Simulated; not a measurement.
## Smallest direct gap on the k points sampled of wurtzite CdSe at several levels of theory

No measured value is used here.

```
level (code)         value (eV)
-------------------  ----------
LDA                [?]
LDA+SOC            [?]
BLYP              0.59
PBE               0.67
PBE+SOC           0.55
PBEsol            0.54
PBEsol+SOC        0.42
RPBE               [?]
r²SCAN            1.17
r²SCAN+SOC        1.05
HSE06+SOC         1.47
```

Q: What belongs in the gaps?

A: 
- LDA, value (eV): 0.39
- LDA+SOC, value (eV): 0.27
- RPBE, value (eV): 0.84

Computed values are for a static lattice. Levels without +SOC have no spin–orbit coupling; where heavier elements are present it shifts gaps, mostly down, and can invert bands.  Values are at the measured cell (atoms relaxed with PBEsol). Cutoffs and k meshes differ between the levels. The program's density-functional and Hartree–Fock values are scalar-relativistic unless marked +SOC, with PAW data made under PBE.
